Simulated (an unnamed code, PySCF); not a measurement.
Gas-phase reaction in SMILES: Cc1cccs1 + 8 [H][H] (H2) → 5 C (CH4) + S (H2S)
Geometries: B3LYP-D3(BJ)/def2-TZVP minima from the unnamed code. Frequencies are from the unnamed code or PySCF. Unstable Hartree-Fock reference: Cc1cccs1.
Geometry of the first species:
SMILES: Cc1cccs1
```xyz
12

C     -2.2699    -0.0970    -0.0421
C     -0.7851    -0.1672     0.1103
C     -0.0546    -0.9890     0.9212
C      1.3509    -0.7886     0.8161
C      1.6750     0.1876    -0.0773
S      0.2663     0.8686    -0.7962
H     -2.6587     0.8896     0.2198
H     -2.7418    -0.8285     0.6140
H     -2.5835    -0.3123    -1.0661
H     -0.5118    -1.7181     1.5759
H      2.0842    -1.3465     1.3804
H      2.6534     0.5441    -0.3533
```
Charge 0, spin multiplicity 1.

Property: energy of full hydrogenation (enthalpy at 298 K, with B3LYP-D3(BJ) rigid-rotor harmonic-oscillator terms), in kcal/mol. Valence correlation only, unless marked. No spin-orbit coupling. Non-relativistic. CBS(X,Y): correlation extrapolated as X^-3; Hartree-Fock from the larger set.

From measured enthalpies of formation at 298 K: -113.9 kcal/mol (Cc1cccs1 20.0, CRC Handbook; [H][H] (H2) 0.0, ATcT 1.112; C (CH4) -17.8, ATcT 1.112; S (H2S) -4.9, G2/97 table). It holds spin-orbit effects, which the calculations lack, and core correlation, which the frozen-core levels lack. This is an older compilation, not checked against later work.

| level | program | energy of full hydrogenation (kcal/mol) | error against measurement |
|---|---|---|---|
| HF/6-31G* | unnamed code | -155.4 | -41.5 |
| SVWN5/def2-TZVPD | unnamed code | -119.4 | -5.5 |
| B3LYP-D4/def2-TZVPD | unnamed code + dftd4 | -113.6 | 0.3 |
| LC-wPBE-D4/def2-TZVPD | unnamed code + dftd4 | -124.8 | -10.9 |
| RPA@PBE/cc-pV(Q+d)Z | unnamed code | -112.2 | 1.7 |
| SCS-MP2/cc-pV(D+d)Z | unnamed code | -116.5 | -2.6 |
| CCSD/6-31G | unnamed code | -106.6 | 7.3 |
| CCSD/cc-pV(T+d)Z | unnamed code | -127.3 | -13.4 |
| CCSD(T)/STO-3G | unnamed code | -100.8 | 13.1 |
| CCSD(T)/CBS(cc-pV(T+d)Z,cc-pV(Q+d)Z) | unnamed code | -115.4 | -1.5 |
